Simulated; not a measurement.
Reaction: C2H7N (ethanamine, SMILES CCN) → C2H5 (SMILES [CH2]C, doublet) + NH2 (SMILES [NH2], doublet) (the C-N bond breaks)
Each species at its own B3LYP-D3(BJ)/def2-TZVP minimum, one conformer.

Quantity: bond dissociation energy (electronic), in kcal/mol. Radicals and triplets start from unrestricted determinants; spin-orbit coupling is neglected. CBS(X,Y): correlation extrapolated as X^-3, Hartree-Fock from the larger set. A bracket is a step between two methods taken in the basis named. Functionals run without relativity, which enters their misses. Double hybrids freeze cores in their MP2 part. 'core' is core correlation in cc-pwCVTZ, 'X2C' scalar relativity in cc-pVTZ-DK, both at CCSD(T).

CCSD(T)/CBS(cc-pVTZ,cc-pVQZ) + [CCSDT(Q) - CCSD(T)]/cc-pVDZ + core + X2C gives 92.5 kcal/mol.

**Question.** What does PBE/def2-TZVPD give here, and how do the other levels compare?

**Answer.** PBE gives 90.5 kcal/mol, 2.0 kcal/mol below it. Differences of the others: r2SCAN/def2-TZVPD -9.0; B3LYP/def2-TZVPD -7.6; PBE0/def2-TZVPD -3.9; wB97M-V/def2-TZVPD -0.2; B2PLYP/def2-TZVPD -4.4; CCSD(T)/CBS(cc-pVTZ,cc-pVQZ) + core + X2C 0.0 kcal/mol. Nearer than PBE: wB97M-V/def2-TZVPD, CCSD(T)/CBS(cc-pVTZ,cc-pVQZ) + core + X2C.
